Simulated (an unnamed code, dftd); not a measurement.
Reaction: CH3S- (SMILES C[S-]) → CH3S- (SMILES S[CH2-])
Each species at its own B3LYP-D3(BJ)/def2-TZVP minimum (unnamed code).

Property: isomerisation energy (enthalpy at 298 K, B3LYP-D3(BJ) rigid-rotor harmonic-oscillator terms), in kcal/mol. Radicals and triplets start from unrestricted determinants; spin-orbit coupling is neglected. Cores are frozen in correlated methods. Rows without X2C or -DK are non-relativistic. CBS(X,Y): correlation extrapolated as X^-3, Hartree-Fock from the larger set. A bracket is a step between two methods taken in the basis named. Functionals run without relativity, which enters their misses. Double hybrids freeze cores in their MP2 part. '+ core + X2C': CCSD(T) terms for core correlation (cc-pwCVTZ, 1s frozen past Ne) and scalar relativity (cc-pVTZ-DK). def2-TZVPD holds few diffuse functions, which lowers the functionals' binding of the extra electron.

```
level                                                                                                    program  isomerisation energy (kcal/mol)  difference against the last row
------------------------------------------------------------------------------------------------  --------------  -------------------------------  -------------------------------
HF/aug-cc-pV(D+d)Z                                                                                       unnamed                             43.6                              6.2
r2SCAN-D3(BJ)/def2-TZVPD                                                                         unnamed + dftd3                             36.2                             -1.2
PBE0-D4/def2-TZVPD                                                                               unnamed + dftd4                             36.9                             -0.5
r2SCANh/def2-TZVPD                                                                                       unnamed                             37.0                             -0.4
CAM-B3LYP/def2-TZVPD                                                                                     unnamed                             38.4                              1.0
wB97X-V/def2-TZVPD                                                                                       unnamed                             38.6                              1.2
wB97M-V/def2-TZVPD                                                                                       unnamed                             38.0                              0.6
B2PLYP-D3(BJ)/def2-TZVPD                                                                         unnamed + dftd3                             38.0                              0.6
B2GP-PLYP-D4/def2-TZVPD                                                                          unnamed + dftd4                             38.6                              1.2
MP2/aug-cc-pV(Q+d)Z                                                                                      unnamed                             37.4                              0.0
CCSD/aug-cc-pV(D+d)Z                                                                                     unnamed                             38.9                              1.5
CCSDT(Q)/aug-cc-pV(D+d)Z                                                                                 unnamed                             37.7                              0.3
CCSD(T)/CBS(aug-cc-pV(T+d)Z,aug-cc-pV(Q+d)Z) + [CCSDT(Q) - CCSD(T)]/aug-cc-pV(D+d)Z + core + X2C         unnamed                             37.4                              0.0
```
